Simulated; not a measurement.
**Lattice constants (Å)**

A. BAs (zinc blende, F-43m)
B. GaN (wurtzite, P6₃mc)

Plane-wave PAW calculations with the program, its default PAW set. Each column's cells are at rest at that level. No structure search was made; lower ones may exist. Distinct lengths of the conventional cell; for sheets those of the run's cell.

| system | PBE | r2SCAN (own geometry) |
|---|---|---|
| A | 4.809 | 4.784 |
| B | 3.218, 5.243 | … |

Problem. Some entries are withheld; supply them.

Solution. 
- B, r2SCAN (own geometry): 3.183, 5.184
